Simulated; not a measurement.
## Ligand exchange: BH2F + C4H10S → BH2(SH) + C4H9F

Species: BH2F `BF`, singlet; C4H10S (1-butanethiol) `CCCCS`, singlet; BH2(SH), singlet; C4H9F (1-fluorobutane) `CCCCF`, singlet. The partners trade F for SH: B–F and C–SH bonds give way to B–SH and C–F.

Shapes, held fixed at every level: PBE0-D4/def2-TZVP. Flexible molecules stand in one conformer, not always the lowest. Programs: an electronic-structure code. Electronic energies: no zero-point or thermal term.

Problem. Estimate ΔE of this reaction.

Solution. The highest level, CCSD(T)/CBS estimate, gives ΔE = +78.7 kJ/mol; the levels span +64.5 to +85.3. The column of differences is taken from that level and isn't an error. No measured value is set beside it here. The CBS estimate extrapolates MP2 from def2-TZVPP and def2-QZVPP and adds CCSD(T) − MP2 in the triple-zeta set, cores frozen.

| level | kind | ΔE (kJ/mol) | less CCSD(T)/CBS estimate |
| --- | --- | --- | --- |
| PBE-D4/def2-TZVPP | GGA | +64.5 | -14.2 |
| PBE0-D4/def2-TZVPP | global hybrid | +68.7 | -10.0 |
| wB97X-V/def2-TZVPP | range-separated hybrid | +71.4 | -7.3 |
| B2PLYP/def2-TZVPP | double hybrid | +74.9 | -3.8 |
| MP2/def2-TZVPP | perturbation theory | +85.3 | +6.6 |
| CCSD(T)/def2-TZVPP | coupled cluster or CI | +76.5 | -2.2 |
| CCSD/def2-TZVPP | coupled cluster or CI | +77.0 | -1.7 |
| CCSD(T)/CBS estimate | coupled cluster or CI | +78.7 | 0.0 |

Cost: 23 of the runs behind this (inputs of 4 to 15 atoms) needed 0.3 s to 18 min of wall time each (median 3 s), on 2 to 4 threads of AMD EPYC 7R13 or Arm Neoverse V1 (where recorded). Of these: PBE-D4/def2-TZVPP single point (4 runs), 0.4 to 3.8 s each; CCSD(T)/def2-TZVPP single point (4 runs), 0.8 s to 18 min each. Each time covers all that its run computed. Some hosts were shared, and the program was a development build.
